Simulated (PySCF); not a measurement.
**triplet C4H4N2 at 6 levels**

Wanted: a comparison of 6 runs (U-r2SCAN/def2-SVP, U-revPBE/def2-SVP, UBLYP/def2-SVP, UM06-2X/def2-SVP, UM06-L/def2-SVP, UTPSS/def2-SVP) of triplet C4H4N2. 

The calculation is run with PySCF 2.14.0.

2 further runs of the same task are left out: 2 set aside as unsound or not needed.

## (1) The structure to begin with

C4H4N2 has 10 atoms, charge 0, and is taken as a triplet. As SMILES of the parent species, `c1ccnnc1`. Geometry: relaxed at GFN2-xTB. That shape belongs to the parent species and isn't relaxed for this state.

Bond lengths: C1–C2 1.381 Å, C2–C3 1.394 Å, C3–N4 1.319 Å, N4–N5 1.299 Å, C1–C6 1.394 Å, N5–C6 1.318 Å, C1–H7 1.080 Å, C2–H8 1.080 Å, C3–H9 1.081 Å, C6–H10 1.081 Å. Some angles: C1–C2–C3 116.7°, C2–C1–C6 116.7°, C2–C3–N4 122.8°, C3–N4–N5 120.4°, N4–N5–C6 120.4°, C1–C6–N5 122.8°, C1–C2–H8 122.0°, C3–C2–H8 121.2°, C2–C1–H7 122.0°, C6–C1–H7 121.2°. A long bond or contact: C3–C6 2.635 Å.

## (2) A single-point energy at U-r2SCAN/def2-SVP (run 1)

File job.py:

```python
from pyscf import gto, dft

mol = gto.M(
    atom=[
    ('C', (0.806100, -0.301230, -0.627040)),
    ('C', (0.096520, -1.010260, 0.321630)),
    ('C', (-0.918700, -0.324890, 0.987250)),
    ('N', (-1.208690, 0.937980, 0.742060)),
    ('N', (-0.541480, 1.604820, -0.150310)),
    ('C', (0.434480, 1.028150, -0.823520)),
    ('H', (1.610980, -0.747110, -1.191890)),
    ('H', (0.311210, -2.045190, 0.542440)),
    ('H', (-1.526810, -0.801040, 1.743320)),
    ('H', (0.936390, 1.658770, -1.543940)),
],
    spin=2,
    charge=0,
    basis='def2-svp',
    max_memory=1860,
    verbose=3,
)

mf = dft.UKS(mol)
mf.xc = 'r2scan'
mf.grids.level = 5
mf.conv_tol = 1e-10
mf.kernel()
if not mf.converged:
    mf = mf.newton().run(mf.mo_coeff, mf.mo_occ)

e_tot = mf.e_tot
print('Final energy', e_tot)
```

Command:

```
$ OMP_NUM_THREADS=1 python job.py
```

The log of the run:

```text
WARN: HOMO -0.128684075678561 >= LUMO -0.269810087755035

WARN: HOMO -0.0837438570165534 >= LUMO -0.208505336998771

WARN: HOMO -0.0853714701934098 >= LUMO -0.158485199313134

WARN: HOMO -0.112621556647412 >= LUMO -0.192972175704697

WARN: HOMO -0.107541540245555 >= LUMO -0.184250747739963

WARN: HOMO -0.108141412410922 >= LUMO -0.18258980470386

WARN: HOMO -0.108750715195243 >= LUMO -0.182473908930344

WARN: HOMO -0.108841835474704 >= LUMO -0.18215963400244

WARN: HOMO -0.108862113026897 >= LUMO -0.182177725685909

WARN: HOMO -0.108888800099864 >= LUMO -0.182210189030104

WARN: HOMO -0.108884000051467 >= LUMO -0.182212277095848

WARN: HOMO -0.108887482488528 >= LUMO -0.182211586020896

WARN: HOMO -0.108887687756793 >= LUMO -0.182215285856579

WARN: HOMO -0.108886613704148 >= LUMO -0.182213810544551

WARN: HOMO -0.108887944568361 >= LUMO -0.182215954918818

converged SCF energy = -263.842238447896  <S^2> = 2.0195135  2S+1 = 3.0129809
Final energy -263.84223844789614
```

It took 2.6 min on 1 thread of Arm Neoverse V1, shared host; peak memory 0.61 GiB.

## (3) The energy at U-revPBE/def2-SVP (run 2)

File input.py:

```python
from pyscf import gto, dft

mol = gto.M(
    atom='''
C      1.523308    -0.569242    -1.184934
C      0.182396    -1.909115     0.607793
C     -1.736091    -0.613953     1.865632
N     -2.284093     1.772525     1.402290
N     -1.023249     3.032670    -0.284045
C      0.821048     1.942922    -1.556227
H      3.044311    -1.411833    -2.252346
H      0.588102    -3.864849     1.025063
H     -2.885253    -1.513746     3.294397
H      1.769521     3.134621    -2.917624
''',
    spin=2,
    basis='def2-svp',
    unit='bohr',
    max_memory=1860,
    verbose=3,
    charge=0,
)

calc0 = dft.UKS(mol, xc='revpbe')
calc0.conv_tol = 1e-10
calc0.grids.level = 5
calc0.kernel()
if not calc0.converged:
    calc0 = calc0.newton().run(calc0.mo_coeff, calc0.mo_occ)

e_tot = calc0.e_tot
print('E(%s) = %.9f' % ('REVPBE', e_tot))
```

Command:

```
$ OMP_NUM_THREADS=1 python input.py
```

The log of the run:

```text
WARN: HOMO -0.128202408640481 >= LUMO -0.260464286010917

WARN: HOMO -0.0699303582072806 >= LUMO -0.18852379359154

WARN: HOMO -0.0672955736828165 >= LUMO -0.143769778129333

WARN: HOMO -0.100983264824647 >= LUMO -0.190185415270712

WARN: HOMO -0.094443419844735 >= LUMO -0.186477207748576

WARN: HOMO -0.0943320720592786 >= LUMO -0.184996325542139

WARN: HOMO -0.0950823833233572 >= LUMO -0.185633427731113

WARN: HOMO -0.0950740495228257 >= LUMO -0.185544480941827

WARN: HOMO -0.0950329366682872 >= LUMO -0.185408753894066

WARN: HOMO -0.0950528438660951 >= LUMO -0.185416755205847

WARN: HOMO -0.0950457281866757 >= LUMO -0.185403803218394

WARN: HOMO -0.0950410144082325 >= LUMO -0.185396619994052

WARN: HOMO -0.0950463730589375 >= LUMO -0.185402470242979

WARN: HOMO -0.0950453013458477 >= LUMO -0.185402067941142

WARN: HOMO -0.0950448506191259 >= LUMO -0.185400746337853

converged SCF energy = -263.931125996899  <S^2> = 2.0081529  2S+1 = 3.0054303
E(REVPBE) = -263.931125997
```

It took 65 s on 1 thread of Arm Neoverse V1, shared host; peak memory 0.57 GiB.

Runs 3 to 4 aren't shown in full; the table further down has their settings and results.

## (4) The energy at UM06-L/def2-SVP (run 5)

File input.py:

```python
from pyscf import gto, dft

system = gto.M(
    atom=[
    ('C', (0.806100, -0.301230, -0.627040)),
    ('C', (0.096520, -1.010260, 0.321630)),
    ('C', (-0.918700, -0.324890, 0.987250)),
    ('N', (-1.208690, 0.937980, 0.742060)),
    ('N', (-0.541480, 1.604820, -0.150310)),
    ('C', (0.434480, 1.028150, -0.823520)),
    ('H', (1.610980, -0.747110, -1.191890)),
    ('H', (0.311210, -2.045190, 0.542440)),
    ('H', (-1.526810, -0.801040, 1.743320)),
    ('H', (0.936390, 1.658770, -1.543940)),
],
    basis='def2-svp',
    spin=2,
    charge=0,
    max_memory=1860,
    verbose=4,
)

ks = dft.UKS(system, xc='m06-l')
ks.conv_tol = 1e-10
ks.grids.level = 5
ks.kernel()
if not ks.converged:
    ks = ks.newton().run(ks.mo_coeff, ks.mo_occ)

etot = ks.e_tot
print(f'total energy: {etot:.8f} hartree')
```

Command:

```
$ OMP_NUM_THREADS=1 python input.py
```

The log of the run:

```text
PySCF version 2.14.0

[... 65 lines left out ...]
[... the frontier-level lines of each cycle are left out ...]
[... 11 lines left out ...]
[... 11 lines left out ...]
[... 11 lines left out ...]
[... 11 lines left out ...]
[... 11 lines left out ...]
[... 1 line left out ...]
cycle= 12 E= -263.957110955198  delta_E= -1.35e-09  |g|= 5.97e-05  |ddm|= 0.000142


cycle= 13 E= -263.957110957179  delta_E= -1.98e-09  |g|= 1.01e-05  |ddm|= 7.23e-05


cycle= 14 E= -263.957110957247  delta_E= -6.79e-11  |g|= 5.44e-06  |ddm|= 1.81e-05


Extra cycle  E= -263.957110957236  delta_E= 1.11e-11  |g|= 7.71e-06  |ddm|= 1.59e-05
converged SCF energy = -263.957110957236  <S^2> = 2.0143343  2S+1 = 3.009541
total energy: -263.95711096 hartree
```

It took 2.6 min on 1 thread of Arm Neoverse V1, shared host; peak memory 0.61 GiB.

## (5) A single-point energy at UTPSS/def2-SVP (run 6)

File run.py:

```python
from pyscf import gto, dft

mol = gto.Mole()
mol.atom = '''
C      0.806100    -0.301230    -0.627040
C      0.096520    -1.010260     0.321630
C     -0.918700    -0.324890     0.987250
N     -1.208690     0.937980     0.742060
N     -0.541480     1.604820    -0.150310
C      0.434480     1.028150    -0.823520
H      1.610980    -0.747110    -1.191890
H      0.311210    -2.045190     0.542440
H     -1.526810    -0.801040     1.743320
H      0.936390     1.658770    -1.543940
'''
mol.basis = 'def2-svp'
mol.max_memory = 1860
mol.spin = 2
mol.verbose = 4
mol.build()

mf = dft.UKS(mol, xc='tpss')
mf.conv_tol = 1e-10
mf.grids.level = 5
mf.kernel()
if not mf.converged:
    mf = mf.newton().run(mf.mo_coeff, mf.mo_occ)

energy = mf.e_tot
print('E(%s) = %.9f' % ('TPSS', energy))
```

Command:

```
$ OMP_NUM_THREADS=1 python run.py
```

The log of the run:

```text
PySCF version 2.14.0

[... 66 lines left out ...]
[... the frontier-level lines of each cycle are left out ...]
[... 11 lines left out ...]
[... 11 lines left out ...]
[... 11 lines left out ...]
[... 11 lines left out ...]
[... 11 lines left out ...]
[... 1 line left out ...]
cycle= 12 E= -264.04661285108  delta_E= -1.75e-09  |g|= 4.59e-05  |ddm|= 0.000138


cycle= 13 E= -264.046612852282  delta_E= -1.2e-09  |g|= 9.35e-06  |ddm|= 6.17e-05


cycle= 14 E= -264.046612852336  delta_E= -5.43e-11  |g|= 4.16e-06  |ddm|= 1.54e-05


Extra cycle  E= -264.046612852318  delta_E= 1.76e-11  |g|= 7.2e-06  |ddm|= 1.27e-05
converged SCF energy = -264.046612852318  <S^2> = 2.0106554  2S+1 = 3.0070952
E(TPSS) = -264.046612852
```

Wall time 2.6 min (1 thread of Arm Neoverse V1, shared host); peak memory 0.61 GiB.

## (6) The series

| run | level | energy (Eh) | dipole moment (D) | HOMO energy (eV) | ⟨S²⟩ | wall time |
| --- | --- | --- | --- | --- | --- | --- |
| 1 | U-r2SCAN/def2-SVP | -263.842238 | 1.44 | -2.96 | 2.020 | 2.6 min |
| 2 | U-revPBE/def2-SVP | -263.931126 | 1.34 | -2.59 | 2.008 | 65 s |
| 3 | UBLYP/def2-SVP | -263.901685 | 1.30 | -2.42 | 2.008 | 65 s |
| 4 | UM06-2X/def2-SVP | -263.864321 | 1.52 | -4.80 | 2.022 | 2.6 min |
| 5 | UM06-L/def2-SVP | -263.957111 | 1.46 | -2.89 | 2.014 | 2.6 min |
| 6 | UTPSS/def2-SVP | -264.046613 | 1.40 | -2.66 | 2.011 | 2.6 min |

## (7) Summary of results

| quantity | value |
| --- | --- |
| run 6: total energy | -264.04661 Eh |
| run 6: dipole moment | 1.40 D |
| run 6: HOMO energy (highest over α and β) | -2.66 eV |
| run 6: ⟨S²⟩ | 2.011 |

In words: The dipole moment (its size) runs from 1.30 D (UBLYP/def2-SVP) to 1.52 D (UM06-2X/def2-SVP). Totals of different functionals can't be ranked against each other. All runs together took 12 min, the longest 2.6 min.
